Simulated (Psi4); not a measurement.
# UMN15/def2-TZVP (sweep point 8) run of O2F (SMILES [O]OF)

What is the energy change on altering one bond length of O2F at UMN15/def2-TZVP (sweep point 8)? 

The calculation is run with Psi4 1.11.

1 further run of the same task is left out (it didn't finish).

## Step 1: Starting point

The species is O2F (3 atoms), meant as a doublet with charge 0. SMILES: `[O]OF`. The shape is that of a GFN2-xTB optimisation.

Bond lengths: O1–O2 1.194 Å. A long bond or contact: O2–F3 1.563 Å.

## Step 2: A single-point energy at UMN15/def2-TZVP (sweep point 8)

The input, fo2.inp:

```
memory 1600 MB

molecule geom {
  0 2
  O      0.949760    -0.292600     0.491570
  O      0.124690     0.486900     0.122000
  F     -1.074440    -0.194290    -0.613560
  symmetry c1
}

set {
  basis def2-TZVP
  reference uks
  puream true
  scf_type pk
  dft_radial_points 99
  dft_spherical_points 590
  maxiter 150
}

energy('mn15')
```

On the command line:

```
$ psi4 -i fo2.inp -o fo2.out -n 1
```

fo2.out:

```text
[...]
  Running in c1 symmetry.
[...]
  Nuclear repulsion =   69.253937683562086
[...]
  Multiplicity = 2
[...]
  Nalpha       = 13
  Nbeta        = 12
[...]
    Number of basis functions: 93
[...]
   @UKS iter   1:  -249.84205329949305   -3.87511e-01   5.80953e-03 ADIIS/DIIS
[...]
   @UKS iter  13:  -249.93665741618605   -2.65586e-08   3.73004e-07 DIIS
[...]
   @S^2 Observed:                7.793797379E-01
[...]
    Orbital Energies [Eh]
    ---------------------
    Alpha Occupied:
       1A    -24.297472     2A    -19.088696     3A    -19.003046
       4A     -1.415657     5A     -1.196635     6A     -0.903057
       7A     -0.676946     8A     -0.668115     9A     -0.653090
      10A     -0.477598    11A     -0.464778    12A     -0.425556
      13A     -0.384527
    Alpha Virtual:
      14A     -0.106098    15A      0.209658    16A      0.343386
      17A      0.394268    18A      0.411829    19A      0.438469
      20A      0.463486    21A      0.505404    22A      0.509733
      23A      0.622487    24A      0.630026    25A      0.679547
[...]
  @UKS Final Energy:  -249.93665741618605
   => Energetics <=
    Nuclear Repulsion Energy =             69.2539376835620857
    One-Electron Energy =                -483.0346333532821745
    Two-Electron Energy =                 179.4821136076214430
    DFT Exchange-Correlation Energy =     -15.6380753540873787
    Empirical Dispersion Energy =           0.0000000000000000
    VV10 Nonlocal Energy =                  0.0000000000000000
    Total Energy =                       -249.9366574161860513
[...]
 Multipole Moments:
 ------------------------------------------------------------------------------------
     Multipole            Electronic (a.u.)      Nuclear  (a.u.)        Total (a.u.)
 ------------------------------------------------------------------------------------
 L = 1.  Multiply by 2.5417464519 to convert [e a0] to [Debye]
 Dipole X            :         -0.5612617            1.1049693            0.5437076
 Dipole Y            :          0.0410851            0.1743288            0.2154139
 Dipole Z            :         -0.0000000            0.0000000           -0.0000000
 Magnitude           :                                                    0.5848257
[...]
```

It took 20 s on 1 thread of Intel Xeon Platinum 8488C (Sapphire Rapids), shared host; peak memory 0.84 GiB.

## Step 3: The distorted shape at the same level

The input, job.dat:

```
memory 1600 mb

molecule {
  0 2
  O      1.362320    -0.682373     0.676366
  O      0.124690     0.486900     0.122000
  F     -1.074440    -0.194290    -0.613560
  symmetry c1
}

set {
  reference uks
  puream true
  scf_type pk
  dft_radial_points 99
  dft_spherical_points 590
  maxiter 150
}

E, wfn = energy("mn15/def2-TZVP", return_wfn=True)
```

On the command line:

```
$ psi4 -i job.dat -o job.out -n 1
```

job.out:

```text
[...]
  Running in c1 symmetry.
[...]
  Nuclear repulsion =   56.898057474478222
[...]
  Multiplicity = 2
[...]
  Nalpha       = 13
  Nbeta        = 12
[...]
    Number of basis functions: 93
[...]
   @UKS iter   1:  -249.56580029979489   -8.29913e-01   8.05635e-03 ADIIS/DIIS
[...]
   @UKS iter  21:  -249.81450163687029   -4.60065e-08   5.72547e-07 DIIS
[...]
   @S^2 Observed:                1.100546285E+00
[...]
    Orbital Energies [Eh]
    ---------------------
    Alpha Occupied:
       1A    -24.355152     2A    -19.032333     3A    -19.004297
       4A     -1.264137     5A     -1.100262     6A     -0.979369
       7A     -0.586914     8A     -0.552182     9A     -0.539739
      10A     -0.517285    11A     -0.481767    12A     -0.468707
      13A     -0.422621
    Alpha Virtual:
      14A     -0.164915    15A     -0.102682    16A      0.349652
      17A      0.398564    18A      0.399009    19A      0.411446
      20A      0.480684    21A      0.504036    22A      0.519136
      23A      0.599823    24A      0.624499    25A      0.671015
[...]
  @UKS Final Energy:  -249.81450163687029
   => Energetics <=
    Nuclear Repulsion Energy =             56.8980574744782217
    One-Electron Energy =                -458.9106232679475852
    Two-Electron Energy =                 167.7094460792172583
    DFT Exchange-Correlation Energy =     -15.5113819226181651
    Empirical Dispersion Energy =           0.0000000000000000
    VV10 Nonlocal Energy =                  0.0000000000000000
    Total Energy =                       -249.8145016368702898
[...]
 Multipole Moments:
 ------------------------------------------------------------------------------------
     Multipole            Electronic (a.u.)      Nuclear  (a.u.)        Total (a.u.)
 ------------------------------------------------------------------------------------
 L = 1.  Multiply by 2.5417464519 to convert [e a0] to [Debye]
 Dipole X            :         -0.9186612            1.2390953            0.3204341
 Dipole Y            :         -0.0253036            0.0577548            0.0324511
 Dipole Z            :         -0.0000000            0.0000000           -0.0000000
 Magnitude           :                                                    0.3220731
[...]
```

Run time: 30 s. Hardware: 1 thread of Intel Xeon Platinum 8488C (Sapphire Rapids), shared host; peak memory 0.8 GiB.

## Step 4: Outcome

At UMN15/def2-TZVP (sweep point 8):

| quantity | value |
| --- | --- |
| first shape: total energy | -249.93666 Eh |
| first shape: dipole moment | 1.49 D |
| first shape: HOMO energy (highest over α and β) | -10.46 eV |
| first shape: LUMO energy (lowest over α and β) | -3.59 eV |
| first shape: ⟨S²⟩ | 0.779 |
| distorted shape: total energy | -249.81450 Eh |
| distorted shape: dipole moment | 0.82 D |
| distorted shape: HOMO energy (highest over α and β) | -11.39 eV |
| distorted shape: LUMO energy (lowest over α and β) | -4.49 eV |
| distorted shape: ⟨S²⟩ | 1.101 |
| energy change with the O1–O2 bond stretched from 1.194 to 1.791 Å | 3.324 eV |

**Reading.** With the O1–O2 bond stretched from 1.194 to 1.791 Å the energy rises by 3.32 eV (77 kcal/mol). The first shape isn't relaxed at this level, so the change isn't measured from a minimum. ⟨S²⟩ (distorted shape) is 1.10 where a pure doublet has 0.75: the reference is spin-contaminated.
